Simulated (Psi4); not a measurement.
# CHF2O (SMILES [O]C(F)F): USCAN/cc-pVTZ (sweep point 3)

What is the vertical doublet–quartet gap of CHF2O at USCAN/cc-pVTZ (sweep point 3)? Input form: a Python script.

The calculation is run with Psi4 1.11.

4 further runs of the same task are left out: 4 set aside as unsound or not needed.

## 1. The molecule

The species is CHF2O (5 atoms), meant as a doublet with charge 0. SMILES: `[O]C(F)F`. Geometry: relaxed at PBE0-D4/def2-TZVP.

Bond lengths: O1–C2 1.320 Å, C2–F3 1.347 Å, C2–F4 1.347 Å, C2–H5 1.113 Å. Angles: O1–C2–F3 113.9°, O1–C2–F4 113.9°, F3–C2–F4 106.7°, O1–C2–H5 103.3°, F3–C2–H5 109.5°, F4–C2–H5 109.5°.

## 2. A single-point energy at USCAN/cc-pVTZ (sweep point 3)

The input, job.py:

```python
import psi4

psi4.set_memory('1600 MB')
psi4.set_num_threads(1)
psi4.set_output_file('output.dat', False)

molecule = psi4.geometry("""
0 2
O     -0.541600    -0.387700     1.137900
C      0.011000     0.001200     0.004100
F      1.102700    -0.708000    -0.342800
F     -0.825400    -0.034200    -1.051500
H      0.303300     1.055000     0.210800
units angstrom
symmetry c1
""")

psi4.set_options({
    'basis': 'cc-pVTZ',
    'reference': 'uks',
    'puream': True,
    'scf_type': 'pk',
    'dft_radial_points': 35,
    'dft_spherical_points': 110,
    'maxiter': 150,
})

e_tot, wfn = psi4.energy('scan', return_wfn=True)
print(f'scan energy: {e_tot:.10f} Eh')
```

The run is started by

```
python job.py
```

output.dat:

```text
[...]
  Running in c1 symmetry.
[...]
  Nuclear repulsion =  125.371685221319382
[...]
  Multiplicity = 2
[...]
  Nalpha       = 17
  Nbeta        = 16
[...]
    Number of basis functions: 134
[...]
   @UKS iter   1:  -313.49058101367223   -2.49569e-01   3.58732e-03 DIIS/ADIIS
[...]
   @UKS iter  10:  -313.58154137125655   -1.44824e-08   2.28965e-07 DIIS
[...]
   @S^2 Observed:                7.550893267E-01
[...]
    Orbital Energies [Eh]
    ---------------------
    Alpha Occupied:
       1A    -24.544270     2A    -24.544253     3A    -19.075152
       4A    -10.274019     5A     -1.253985     6A     -1.185726
       7A     -1.063704     8A     -0.663711     9A     -0.572294
      10A     -0.546284    11A     -0.513730    12A     -0.428577
      13A     -0.410382    14A     -0.392631    15A     -0.386711
      16A     -0.351252    17A     -0.336027
    Alpha Virtual:
      18A      0.054887    19A      0.113485    20A      0.133484
      21A      0.173431    22A      0.267228    23A      0.288339
      24A      0.311456    25A      0.377756    26A      0.433876
[...]
  @UKS Final Energy:  -313.58154137125655
   => Energetics <=
    Nuclear Repulsion Energy =            125.3716852213193818
    One-Electron Energy =                -682.6699589216020740
    Two-Electron Energy =                 278.9229512680099674
    DFT Exchange-Correlation Energy =     -35.2062189389838238
    Empirical Dispersion Energy =           0.0000000000000000
    VV10 Nonlocal Energy =                  0.0000000000000000
    Total Energy =                       -313.5815413712565487
[...]
 Multipole Moments:
 ------------------------------------------------------------------------------------
     Multipole            Electronic (a.u.)      Nuclear  (a.u.)        Total (a.u.)
 ------------------------------------------------------------------------------------
 L = 1.  Multiply by 2.5417464519 to convert [e a0] to [Debye]
 Dipole X            :          0.1733917           -0.0215411            0.1518506
 Dipole Y            :         -0.8741392            1.4163384            0.5421992
 Dipole Z            :         -1.3030309            1.4052524            0.1022215
 Magnitude           :                                                    0.5722655
[...]
```

Standard output:

```text
scan energy: -313.5815413713 Eh
```

Wall time 11 s (1 thread of Intel Xeon 6975P-C (Granite Rapids), shared host); peak memory 0.92 GiB.

## 3. The quartet, same level

The input, calc.py:

```python
import psi4

psi4.set_memory(1600000000)
psi4.set_num_threads(1)
psi4.core.set_output_file('output.dat', False)

geom = psi4.geometry("""
0 4
O     -0.541600    -0.387700     1.137900
C      0.011000     0.001200     0.004100
F      1.102700    -0.708000    -0.342800
F     -0.825400    -0.034200    -1.051500
H      0.303300     1.055000     0.210800
units angstrom
symmetry c1
""")

psi4.set_options({
    'basis': 'cc-pVTZ',
    'reference': 'uks',
    'puream': True,
    'scf_type': 'pk',
    'dft_radial_points': 35,
    'dft_spherical_points': 110,
    'maxiter': 150,
})

e_tot, wfn = psi4.energy('SCAN', molecule=geom, return_wfn=True)
print('E =', round(e_tot, 9))
```

The run is started by

```
python calc.py
```

output.dat:

```text
[...]
  Running in c1 symmetry.
[...]
  Nuclear repulsion =  125.371685221319382
[...]
  Multiplicity = 4
[...]
  Nalpha       = 18
  Nbeta        = 15
[...]
    Number of basis functions: 134
[...]
   @UKS iter   1:  -313.17791913374276    6.30924e-02   2.28091e-03 DIIS/ADIIS
[...]
   @UKS iter  12:  -313.23103103379583   -2.37427e-08   2.56537e-07 DIIS
[...]
   @S^2 Observed:                3.759046765E+00
[...]
    Orbital Energies [Eh]
    ---------------------
    Alpha Occupied:
       1A    -24.637685     2A    -24.637662     3A    -19.248417
       4A    -10.312334     5A     -1.336163     6A     -1.267803
       7A     -1.197304     8A     -0.747319     9A     -0.645272
      10A     -0.642278    11A     -0.619065    12A     -0.540541
      13A     -0.514689    14A     -0.481358    15A     -0.481220
      16A     -0.457701    17A     -0.432882    18A     -0.013438
    Alpha Virtual:
      19A      0.037521    20A      0.067671    21A      0.098548
      22A      0.194191    23A      0.228265    24A      0.242400
      25A      0.315240    26A      0.362313    27A      0.456995
[...]
  @UKS Final Energy:  -313.23103103379583
   => Energetics <=
    Nuclear Repulsion Energy =            125.3716852213193818
    One-Electron Energy =                -679.6029098143758347
    Two-Electron Energy =                 276.0370717423593305
    DFT Exchange-Correlation Energy =     -35.0368781830986791
    Empirical Dispersion Energy =           0.0000000000000000
    VV10 Nonlocal Energy =                  0.0000000000000000
    Total Energy =                       -313.2310310337958299
[...]
 Multipole Moments:
 ------------------------------------------------------------------------------------
     Multipole            Electronic (a.u.)      Nuclear  (a.u.)        Total (a.u.)
 ------------------------------------------------------------------------------------
 L = 1.  Multiply by 2.5417464519 to convert [e a0] to [Debye]
 Dipole X            :         -0.5657206           -0.0215411           -0.5872617
 Dipole Y            :         -3.1095626            1.4163384           -1.6932243
 Dipole Z            :         -1.4175569            1.4052524           -0.0123044
 Magnitude           :                                                    1.7922154
[...]
```

On the terminal:

```text
E = -313.231031034
```

Wall time 11 s (1 thread of Intel Xeon 6975P-C (Granite Rapids), shared host); peak memory 0.92 GiB.

## 4. Summary of results

At USCAN/cc-pVTZ (sweep point 3):

```
                                        quantity          value
                           doublet: total energy  -313.58154 Eh
                          doublet: dipole moment         1.45 D
     doublet: HOMO energy (highest over α and β)       -8.57 eV
      doublet: LUMO energy (lowest over α and β)       -6.26 eV
                                   doublet: ⟨S²⟩          0.755
                           quartet: total energy  -313.23103 Eh
                          quartet: dipole moment         4.56 D
     quartet: HOMO energy (highest over α and β)       -0.37 eV
                                   quartet: ⟨S²⟩          3.759
vertical energy of the quartet above the doublet       9.538 eV
```

**Reading.** At this shape the quartet lies 9.54 eV (920 kJ/mol) above the doublet.
